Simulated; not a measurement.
Input (PBE0/def2-TZVPD):

Input:
```yaml
crystal:
  periodic: [false, false, false]
  atoms:
    - {symbol: O, position_ang: [0.67531939, 0.08570826, 1.21578690]}
    - {symbol: C, position_ang: [0.06089834, 0.12797473, 0.10750752]}
    - {symbol: C, position_ang: [-0.32763936, 1.24106744, -0.61255944]}
    - {symbol: C, position_ang: [-0.29036899, -1.24656785, -0.50134071]}
    - {symbol: H, position_ang: [-0.90767409, -1.80678104, 0.20937975]}
    - {symbol: H, position_ang: [-0.85220183, 1.15134108, -1.55652673]}
    - {symbol: H, position_ang: [-0.11097141, 2.23680331, -0.23962904]}
    - {symbol: H, position_ang: [0.63084779, -1.82189023, -0.64414044]}
    - {symbol: H, position_ang: [-0.81989546, -1.17998507, -1.45702293]}
basis:
  gaussian:
    orbitals: def2-TZVPD
hamiltonian:
  xc: {name: PBE0}
total_charge: -1
output: {forces: true}
```

End of the output:

```
mean field evaluation 16: about -5235.5506 eV, gradient 1.7e-5 eV
mean field -5235.55056759 eV, -192.4029345755 hartree, gradient 1.7e-5 eV, S^2 0.000000; 0 other end points of the search recorded, 0 dependent functions left out
the calculation of the forces begins
reference -5235.55060621 eV, -192.4029359947 hartree; 16, 16 occupied and 180, 180 virtual orbitals, 961 factors
Total energy: -5235.55060621 eV, -192.4029359947 hartree
Atom 0 at     0.675319     0.085708     1.215787 Å, force    -0.089281     0.022083    -0.161325 eV/Å
Atom 1 at     0.060898     0.127975     0.107508 Å, force    -0.012940    -0.121630    -0.021171 eV/Å
Atom 2 at    -0.327639     1.241067    -0.612559 Å, force     0.058824    -0.123819     0.108226 eV/Å
Atom 3 at    -0.290369    -1.246568    -0.501341 Å, force     0.043945     0.177639     0.076068 eV/Å
Atom 4 at    -0.907674    -1.806781     0.209380 Å, force    -0.010458     0.003642     0.023595 eV/Å
Atom 5 at    -0.852202     1.151341    -1.556527 Å, force    -0.023604    -0.029963    -0.042018 eV/Å
Atom 6 at    -0.110971     2.236803    -0.239629 Å, force     0.014740     0.043162     0.025806 eV/Å
Atom 7 at     0.630848    -1.821890    -0.644140 Å, force     0.025606     0.003288     0.003588 eV/Å
Atom 8 at    -0.819895    -1.179985    -1.457023 Å, force    -0.006833     0.025599    -0.012769 eV/Å
Dipole moment:    -0.251201    -0.409672    -0.445553 e Å
```
